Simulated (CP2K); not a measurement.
# HF/TZVP-MOLOPT-PBE0-GTH (core potential, admm exchange PBEX, admm type ADMMS, ngrids 4, resp radii CAMBRIDGE) run of SO2 (sulfur dioxide), part 2 of 2

CP2K 2026.2. The steps go on from the part before.

## (3) The distorted shape, same level

molecule.pdb

```
HETATM    1 O    MOL A   1      -0.983   0.670  -0.471  1.00  0.00           O
HETATM    2 S    MOL A   1       0.252   0.348   0.198  1.00  0.00           S
HETATM    3 O    MOL A   1       0.715  -1.028   0.365  1.00  0.00           O
END
```

job.inp

```
&GLOBAL
   PROJECT job
   RUN_TYPE ENERGY_FORCE
   PRINT_LEVEL MEDIUM
&END
&FORCE_EVAL
   METHOD QUICKSTEP
   &DFT
      BASIS_SET_FILE_NAME BASIS_MOLOPT_UZH
      BASIS_SET_FILE_NAME BASIS_ADMM_UZH
      POTENTIAL_FILE_NAME POTENTIAL_UZH
      &QS
         METHOD GPW
         EPS_DEFAULT 1.0E-10
      &END
      &MGRID
         CUTOFF 500
         REL_CUTOFF 50
         NGRIDS 4
      &END
      &POISSON
         PERIODIC NONE
         POISSON_SOLVER MULTIPOLE
      &END
      &SCF
         SCF_GUESS ATOMIC
         EPS_SCF 1.0E-06
         MAX_SCF 150
         ADDED_MOS 5
         &DIAGONALIZATION
            ALGORITHM STANDARD
         &END
         &MIXING
            METHOD DIRECT_P_MIXING
            ALPHA 0.4
         &END
      &END
      &XC
         &XC_FUNCTIONAL NONE
         &END
         &HF
            FRACTION 1
            &SCREENING
               EPS_SCHWARZ 1.0E-09
            &END
            &MEMORY
               MAX_MEMORY 1050
            &END
         &END
      &END
      &AUXILIARY_DENSITY_MATRIX_METHOD
         ADMM_TYPE ADMMS
         EXCH_CORRECTION_FUNC PBEX
      &END
      # extra output
      &PRINT
         &MOMENTS
            PERIODIC F
            REFERENCE COM
            MAX_MOMENT 2
         &END
         &MO ON
            ENERGIES T
            OCCUPATION_NUMBERS T
            NDIGITS 6
            &EACH
               QS_SCF 0
            &END
            ADD_LAST NUMERIC
         &END
         &HIRSHFELD OFF
         &END
         &E_DENSITY_CUBE
            STRIDE 2 2 2
         &END
         &ELF_CUBE
            STRIDE 2 2 2
         &END
         &V_HARTREE_CUBE
            STRIDE 2 2 2
         &END
         &EEQ_CHARGES ON
         &END
         &OVERLAP_CONDITION ON
         &END
         &KINETIC_ENERGY ON
         &END
      &END
   &END
   # structure
   &SUBSYS
      &CELL
         ABC 8.7 8.7 7.8
         PERIODIC NONE
      &END
      &TOPOLOGY
         COORD_FILE_NAME molecule.pdb
         COORD_FILE_FORMAT PDB
         CONN_FILE_FORMAT OFF
         &CENTER_COORDINATES
         &END
      &END
      &KIND O
         BASIS_SET ORB TZVP-MOLOPT-PBE0-GTH-q6
         BASIS_SET AUX_FIT admm-dzp-q6
         POTENTIAL GTH-PBE0-q6
      &END
      &KIND S
         BASIS_SET ORB TZVP-MOLOPT-PBE0-GTH-q6
         BASIS_SET AUX_FIT admm-dzp-q6
         POTENTIAL GTH-PBE0-q6
      &END
   &END
   &PROPERTIES
      &RESP
         STRIDE 2
         &SPHERE_SAMPLING
            AUTO_VDW_RADII_TABLE CAMBRIDGE
            AUTO_RMIN_SCALE 1.0
            AUTO_RMAX_SCALE 2.0
         &END
      &END
   &END
   # extra output
   &PRINT
      &FORCES ON
      &END
   &END
&END
```

On the command line:

```console
OMP_NUM_THREADS=1 cp2k.psmp job.inp > job.out
```

The log of the run:

```text
CP2K| version string:                                       CP2K version 2026.2
 CP2K| Input file name                                                   job.inp

 GLOBAL| Basis set file name                                    BASIS_MOLOPT_UZH
 GLOBAL| Potential file name                                       POTENTIAL_UZH
 GLOBAL| Coordinate file name                                       molecule.pdb
 GLOBAL| Method name                                                        CP2K
 GLOBAL| Project name                                                        job
 GLOBAL| Run type                                                   ENERGY_FORCE
 GLOBAL| FFT library                                                       FFTW3
 GLOBAL| Diagonalization library                                       ScaLAPACK
 GLOBAL| Global print level                                               MEDIUM
 GLOBAL| Total number of message passing processes                             1
 GLOBAL| Number of threads for this process                                    1
 GLOBAL| CPU model name                                                  UNKNOWN

 CELL| Volume [angstrom^3]:                                           590.382000
 CELL| Vector a [angstrom]:       8.700     0.000     0.000   |a| =     8.700000
 CELL| Vector b [angstrom]:       0.000     8.700     0.000   |b| =     8.700000
 CELL| Vector c [angstrom]:       0.000     0.000     7.800   |c| =     7.800000
 CELL| Angle (b,c), alpha [degree]:                                    90.000000
 CELL| Angle (a,c), beta  [degree]:                                    90.000000
 CELL| Angle (a,b), gamma [degree]:                                    90.000000
 CELL| Numerically orthorhombic:                                             YES
 CELL| Periodicity                                                          NONE

 PW_GRID| Information for grid number                                          1
 PW_GRID| Cutoff [a.u.]                                                     42.1
 PW_GRID| spherical cutoff:                                                   NO
 PW_GRID|   Bounds   1              0      49                Points:          50
 PW_GRID|   Bounds   2              0      49                Points:          50
 PW_GRID|   Bounds   3              0      49                Points:          50
 PW_GRID| Volume element (a.u.^3)  0.3187E-01     Volume (a.u.^3)      3984.0953
 PW_GRID| Grid span                                                    HALFSPACE

 DFT| Spin restricted Kohn-Sham (RKS) calculation                            RKS
 DFT| Multiplicity                                                             1
 DFT| Number of spin states                                                    1
 DFT| Charge                                                                   0
 DFT| Self-interaction correction (SIC)                                       NO
 DFT| Cutoffs: density                                              1.000000E-10
 DFT|          gradient                                             1.000000E-10
 DFT|          tau                                                  1.000000E-10
 DFT|          cutoff_smoothing_range                               0.000000E+00
 DFT| XC density smoothing                                                  NONE
 DFT| XC derivatives                                                          PW

 FUNCTIONAL| NO EXCHANGE-CORRELATION FUNCTIONAL USED.

 QS| Method:                                                                 GPW
 QS| Density plane wave grid type                        NON-SPHERICAL FULLSPACE
 QS| Number of grid levels:                                                    4
 QS| Density cutoff [a.u.]:                                                250.0
 QS| Multi grid cutoff [a.u.]: 1) grid level                               250.0
 QS|                           2) grid level                                83.3
 QS|                           3) grid level                                27.8
 QS|                           4) grid level                                 9.3
 QS| Grid level progression factor:                                          3.0
 QS| Relative density cutoff [a.u.]:                                        25.0
 QS| Interaction thresholds: eps_pgf_orb:                                1.0E-05
 QS|                         eps_filter_matrix:                          0.0E+00
 QS|                         eps_core_charge:                            1.0E-12
 QS|                         eps_rho_gspace:                             1.0E-10
 QS|                         eps_rho_rspace:                             1.0E-10
 QS|                         eps_gvg_rspace:                             1.0E-05
 QS|                         eps_ppl:                                    1.0E-02
 QS|                         eps_ppnl:                                   1.0E-07

 ADMM| Specific ADMM type specified                                        ADMMS
 ADMM| Density matrix purification method                                   NONE
 ADMM| Orbital projection with charge constrain
 ADMM| Use Merlot (2014) scaling model
 ADMM| eps_filter                                                0.000000000
 ADMM| Exchange functional in correction term                               PBEX

 ATOMIC KIND INFORMATION

  1. Atomic kind: O                                     Number of atoms:       2

     Orbital Basis Set                                   TZVP-MOLOPT-PBE0-GTH-q6

[... 185 lines left out ...]
 Energy components [Hartree]           Total Energy ::          -15.660146350920
[... 1 line left out ...]
                                     Kinetic Energy ::           11.782554098117
[... 2 lines left out ...]
                                        Core Energy ::          -26.146431108045
[... 1 line left out ...]
                                     Coulomb Energy ::           13.641515143435
[... 1 line left out ...]
                       Local Pseudopotential Energy ::          -39.269381863856
[... 22 lines left out ...]
                  Iteration          Convergence                     Energy [au]
[... 7 lines left out ...]
                                        Band Energy ::           -2.173304435295
[... 1 line left out ...]
                                   Potential Energy ::          -13.723781574157
[... 2 lines left out ...]
                                          XC Energy ::           -2.047230699634
[... 1 line left out ...]
                       Total Pseudopotential Energy ::          -20.152737545495
[... 1 line left out ...]
                    Nonlocal Pseudopotential Energy ::            2.133537173093
[... 24 lines left out ...]
  Decoupling Energy:                                               0.0054100229
[... 4 lines left out ...]
  Decoupling Energy:                                               0.0006952112
[... 3 lines left out ...]
  Decoupling Energy:                                               0.0005834633
[... 3 lines left out ...]
  Decoupling Energy:                                               0.0006580929
[... 3 lines left out ...]
  Decoupling Energy:                                               0.0006592397
[... 3 lines left out ...]
  Decoupling Energy:                                               0.0006579410
[... 3 lines left out ...]
  Decoupling Energy:                                               0.0006525427
[... 3 lines left out ...]
  Decoupling Energy:                                               0.0006521662
[... 3 lines left out ...]
  Decoupling Energy:                                               0.0006522224
[... 3 lines left out ...]
  Decoupling Energy:                                               0.0006522264
[... 3 lines left out ...]
  Decoupling Energy:                                               0.0006522290
[... 4 lines left out ...]
  *** SCF run converged in    22 steps ***
[... 9 lines left out ...]
  Hartree energy:                                              44.95084366371275
[... 1 line left out ...]
  Hartree-Fock Exchange energy:                                -8.29881614428051
[... 1 line left out ...]
  Total energy:                                               -41.33935486726222

 MO| EIGENVALUES AND OCCUPATION NUMBERS
 MO|
 MO|  Index      Eigenvalue [a.u.]        Eigenvalue [eV]             Occupation
 MO|      1              -1.561363             -42.486840               2.000000
 MO|      2              -1.469817             -39.995755               2.000000
 MO|      3              -0.901475             -24.530373               2.000000
[... 10 lines of this table left out ...]
 MO|     14               0.437441              11.903383               0.000000
 MO| Sum:                                                              18.000000
 MO| E(Fermi):           -0.488133 a.u.        -13.282776 eV
 MO| Band gap:            0.488404 a.u.         13.290154 eV

 The electron density is written in Cube    file format to the file:

 job-ELECTRON_DENSITY-1_0.cube

 !-----------------------------------------------------------------------------!
                     Mulliken Population Analysis

 #  Atom  Element  Kind  Atomic population                           Net charge
       1     O        1          6.429265                             -0.429265
       2     S        2          5.118845                              0.881155
       3     O        1          6.451889                             -0.451889
 # Total charge                             18.000000                  0.000000

 !-----------------------------------------------------------------------------!
 EEQ| Molecular solver time[s]                                             0.000

 EEQ Charges (Parametrization 2019 (Molecules))

 #     Atom  Element     Kind            Atomic Charge
          1      O          1                  -0.2270
          2      S          2                   0.4515
          3      O          1                  -0.2245
  Electronic kinetic energy:                                  27.93477945902936

 STARTING RESP FIT

  Number of explicit constraints:                                              0
  Number of explicit restraints:                                               0
  Constrain total charge                                                       T
  Restrain heavy atoms                                                         T
  Heavy atom restraint strength:                                        0.000001
  Stride:                                                            2    2    2
  ------------------------------------------------------------------------------
  Using sphere sampling
  Element                                    RMIN [angstrom]     RMAX [angstrom]
  O                                                  1.52000             3.04000
  S                                                  1.80000             3.60000
  Box min [angstrom]:                                0.00000   0.00000   0.00000
  Box max [angstrom]:                                8.70000   8.70000   7.80000
  ------------------------------------------------------------------------------
  Number of fitting points found:                                          63552

 RESP charges:
  Type |   Atom   |    Charge
  RESP       1  O    -0.278331
  RESP       2  S     0.573872
  RESP       3  O    -0.295542
  Total               0.000000

  Root-mean-square (RMS) error of RESP fit:                          1.76381E-05
  Relative root-mean-square (RRMS) error of RESP fit:                3.86953E-01

 ELECTRIC/MAGNETIC MOMENTS
  Reference Point [Bohr]              8.58540270      8.71876606      7.60733762
  Charges
    Electronic=    -18.00000000    Core=    18.00000000    Total=    -0.00000000
  Dipoles are based on the traditional operator.
  Dipole moment [Debye]
    X=  0.9726562E+00 Y=  0.1491896E+01 Z=  0.6463044E+00  Total=      1.8946040
  Quadrupole moment [Debye*Angstrom]
                XX= -0.24175969E+02         XY=  0.21947079E+01         XZ= -0.19412843E+01
                YY= -0.24705575E+02         YZ=  0.94456956E+00         ZZ= -0.21475790E+02

               ----- ELF is computed on the real space grid -----

 ELF is written in Cube    file format to the file:

 job-ELF_S1-1_0.cube
  Decoupling Energy:                                               0.0006522289

 ENERGY| Total FORCE_EVAL ( QS ) energy [hartree]            -41.339354867262315

 FORCES| Atomic forces [hartree/bohr]
 FORCES|   Atom     x               y               z               |f|
 FORCES|      1  1.63010218E-02 -1.58117189E-02  7.69516605E-03   2.39781014E-02
 FORCES|      2  7.93415076E-03 -2.34833131E-02  2.81679517E-03   2.49469653E-02
 FORCES|      3 -2.39583608E-02  3.98053013E-02 -1.04576999E-02   4.76217235E-02
 FORCES| Sum     2.76811677E-04  5.10269314E-04  5.42613668E-05
 FORCES| Total atomic force                                       5.83046974E-04

 MEMORY| Estimated peak process memory [MiB]                                 809

 -------------------------------------------------------------------------------
 ----                             MULTIGRID INFO                            ----
 -------------------------------------------------------------------------------
 count for grid        1:           6998          cutoff [a.u.]          250.00
 count for grid        2:           6775          cutoff [a.u.]           83.33
 count for grid        3:           2679          cutoff [a.u.]           27.78
 count for grid        4:            866          cutoff [a.u.]            9.26
 total gridlevel count  :          17318

 -------------------------------------------------------------------------------
 -                                                                             -
 -                                T I M I N G                                  -
 -                                                                             -
 -------------------------------------------------------------------------------
 SUBROUTINE                       CALLS  ASD         SELF TIME        TOTAL TIME
                                MAXIMUM       AVERAGE  MAXIMUM  AVERAGE  MAXIMUM
 CP2K                                 1  1.0    0.069    0.069   44.449   44.449
 qs_forces                            1  2.0    0.000    0.000   43.869   43.869
 qs_energies                          1  3.0    0.000    0.000   41.859   41.859
 scf_env_do_scf                       1  4.0    0.000    0.000   40.592   40.592
 scf_env_do_scf_inner_loop           22  5.0    0.002    0.002   40.592   40.592
 rebuild_ks_matrix                   23  6.9    0.000    0.000   39.887   39.887
 qs_ks_build_kohn_sham_matrix        23  7.9    0.003    0.003   39.887   39.887
 qs_ks_update_qs_env                 22  6.0    0.000    0.000   37.880   37.880
 qs_vxc_create                       46  8.9    0.001    0.001   30.735   30.735
 xc_vxc_pw_create                    46  9.9    0.352    0.352   30.734   30.734
 fft_wrap_pw1pw2                    782 11.7    0.014    0.014   24.281   24.281
 fft_wrap_pw1pw2_250                494 13.0    0.160    0.160   23.402   23.402
 xc_rho_set_and_dset_create          46 10.9    0.230    0.230   19.339   19.339
 xc_pw_derive                       276 11.9    0.003    0.003   14.489   14.489
 fft3d_s                            783 13.6   13.677   13.677   13.689   13.689
 -------------------------------------------------------------------------------

 -------------------------------------------------------------------------------
```

It took 45 s on 1 thread of Arm Neoverse V1, shared host; peak memory 0.79 GiB.

Atomic charges (e):

| atom | Mulliken | ESP |
| --- | --- | --- |
| O1 | -0.429 | -0.278 |
| S2 | +0.881 | +0.574 |
| O3 | -0.452 | -0.296 |

## (4) What came out

This closing draws on all 2 parts.

Level: HF/TZVP-MOLOPT-PBE0-GTH (core potential, admm exchange PBEX, admm type ADMMS, ngrids 4, resp radii CAMBRIDGE).

```
                                 quantity         value
                first shape: total energy  -41.34310 Eh
               first shape: dipole moment        2.01 D
                 first shape: HOMO energy     -13.37 eV
                 first shape: LUMO energy       0.18 eV
               first shape: HOMO–LUMO gap      13.55 eV
    first shape: largest force on an atom    0.472 eV/Å
            distorted shape: total energy  -41.33935 Eh
           distorted shape: dipole moment        1.89 D
             distorted shape: HOMO energy     -13.28 eV
             distorted shape: LUMO energy       0.01 eV
           distorted shape: HOMO–LUMO gap      13.29 eV
distorted shape: largest force on an atom    2.449 eV/Å
   energy change with the atoms displaced      0.102 eV
```

What this shows: With the atoms displaced the energy rises by 0.10 eV (2.4 kcal/mol). The first shape isn't relaxed at this level, so the change isn't measured from a minimum. The largest force (first shape) is 0.47 eV/Å: the shape isn't a stationary point for this species at this level.
